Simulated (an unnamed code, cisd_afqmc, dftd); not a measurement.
Reaction: ClF (SMILES FCl) → ClF+ (parent SMILES ClF, doublet) + e-
Each species at its own B3LYP-D3(BJ)/def2-TZVP minimum (unnamed code).

Wanted: adiabatic ionisation energy (0 K, harmonic B3LYP-D3(BJ) zero-point energies), in eV. Radicals and triplets start from unrestricted determinants; spin-orbit coupling is neglected. Cores are frozen in correlated methods. Rows without X2C or -DK are non-relativistic. AFQMC/CISD: phaseless, guided by CISD from CCSD amplitudes; bars are statistical, one sigma. Outlying blocks are dropped, and bars are widened where a walk drifts. Over all cases where full CI ran beside it in this data, AFQMC minus full CI had a median of +0.1 mEh and passed +0.4 mEh in a tenth of the cases. CBS(X,Y): correlation extrapolated as X^-3, Hartree-Fock from the larger set (Q,5: extrapolated as (X+1)exp(-9√X)). A bracket is a step between two methods taken in the basis named. Functionals run without relativity, which enters their misses. Double hybrids freeze cores in their MP2 part. 'core' is core correlation in cc-pwCVTZ (1s frozen past Ne), 'X2C' scalar relativity in cc-pVTZ-DK, both at CCSD(T).

Measured: 12.66 eV (CCCBDB table in ASE).

| level | program | adiabatic ionisation energy (eV) | error against that value |
|---|---|---|---|
| HF/cc-pV(5+d)Z | unnamed code | 11.70 | -0.96 |
| r2SCAN-D3(BJ)/def2-TZVPD | unnamed code + dftd3 | 12.44 | -0.22 |
| CAM-B3LYP-D3(BJ)/def2-TZVPD | unnamed code + dftd3 | 12.63 | -0.03 |
| B2PLYP-D4/def2-TZVPD | unnamed code + dftd4 | 12.52 | -0.14 |
| CCSDT(Q)/cc-pV(T+d)Z | unnamed code | 12.43 | -0.23 |
| AFQMC/CISD/cc-pV(D+d)Z | cisd_afqmc | 12.29 ± 0.02 | -0.37 |
| CCSD(T)/CBS(cc-pV(Q+d)Z,cc-pV(5+d)Z) + [CCSDT(Q) - CCSD(T)]/cc-pV(D+d)Z + core + X2C | unnamed code | 12.69 | 0.03 |
| CCSD(T)/CBS(cc-pV(Q+d)Z,cc-pV(5+d)Z) + [CCSDT(Q) - CCSD(T)]/cc-pV(T+d)Z + [CCSDTQ - CCSDT(Q)]/cc-pV(D+d)Z + core + X2C | unnamed code | 12.70 | 0.04 |
